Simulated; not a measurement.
## Structure relaxation of CaPb

These are results of DFT PBE, scalar-relativistic, plane waves, PAW, not measurements. Cutoff 420 eV, Γ-centred k mesh, Gaussian smearing, no spin polarisation in the final step.

The start puts CaPb on the nickel arsenide structure type (P6_3/mmc, No. 194), with Ca in place of Ni, Pb in place of As, at a guessed volume.

```
CELL_PARAMETERS angstrom
4.50562 0.00000 0.00000
-2.25281 3.90198 0.00000
0.00000 0.00000 6.43661
ATOMIC_POSITIONS crystal
Ca 0.00000 0.00000 0.00000
Ca 0.00000 0.00000 0.50000
Pb 0.33333 0.66667 0.25000
Pb 0.66667 0.33333 0.75000
```

Steps on the 6×6×4 mesh (4 atoms). 12 of 21 steps are shown, and the free energy counts from the last. Trial steps that were taken back and renewals of the plane-wave basis can be among the rows.

```tsv
step	ΔF (meV/atom)	V (Å³/atom)	P (GPa)
1	588.1	28.29	10.79
3	355.8	35.20	1.28
5	321.6	36.99	-0.49
6	296.7	36.87	-1.16
8	217.8	32.60	-0.46
10	213.8	31.37	0.54
12	213.0	31.46	0.04
14	119.8	31.42	2.86
16	73.8	32.10	1.64
17	38.4	32.22	1.15
19	2.1	32.83	-0.20
21	0.0	32.57	0.06
```

A final relaxation ran on a 12×12×6 mesh. The relaxed crystal, P6_3/mmc (No. 194):

```cif
data_structure
_symmetry_space_group_name_H-M 'P6_3/mmc'
_symmetry_Int_Tables_number 194
_cell_length_a 3.8612
_cell_length_b 3.8612
_cell_length_c 10.0288
_cell_angle_alpha 90.000
_cell_angle_beta 90.000
_cell_angle_gamma 120.000
_cell_volume 129.49
loop_
_atom_site_label
_atom_site_type_symbol
_atom_site_symmetry_multiplicity
_atom_site_Wyckoff_symbol
_atom_site_fract_x
_atom_site_fract_y
_atom_site_fract_z
_atom_site_occupancy
Ca1 Ca 2 a 0.00000 0.00000 0.00000 1
Pb1 Pb 2 c 0.33333 0.66667 0.25000 1
```

```
Volume per atom          : 32.37 Å³
Density                  : 6.34 g/cm³
Energy over the elements : -0.43 eV/atom
Gap on the 12×12×6 mesh  : 0 eV (a metal)
```

The zero of energy is the elements' standard structures at the same level; no fitted shifts are applied.

The final run used a 12×12×6 mesh on its 4-atom cell and 0.10 eV smearing. For metals, differences of a few meV/atom aren't resolved. Spin–orbit coupling is left out.

A structure relaxed within its symmetry needn't be a true minimum.

Cost: 3 runs of about 2.4 core-minutes in all, on Intel Xeon Platinum 8375C (Ice Lake) (shared hosts).